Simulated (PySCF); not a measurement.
Input for PySCF:
```python
from pyscf import gto, scf, dft

mol = gto.Mole()
mol.atom = '''
    N    -0.001861    0.105267    0.105249
    H     0.817030   -0.336324   -0.386155
    H    -0.804005   -0.400542   -0.350586
'''
mol.basis = 'pcseg-1'
mol.charge = -1
mol.spin = 4
mol.verbose = 4
mol.build()

mf = dft.ROKS(mol)
mf.xc = 'tpss'
mf.kernel()
mf.analyze()
```

Question: What is the computed total energy (PySCF with TPSS/pcseg-1)?

Answer: -55.4684 Eh

Question: Estimate the number of basis functions that TPSS/pcseg-1 returns for this input.

Answer: 24

Question: What nuclear repulsion energy does TPSS/pcseg-1 give?

Answer: 7.3672 Eh

The input sets a quintet of NH2-, an excited state: the ground state is a closed-shell singlet. The two highest singly occupied orbitals lie at 0.22 and 0.28 Eh, far above zero, so their electrons aren't bound and only the small basis holds them near the molecule. The total energy therefore depends strongly on the basis.

The energy belongs to the quintet on which the SCF converged, which isn't shown to be the lowest quintet.
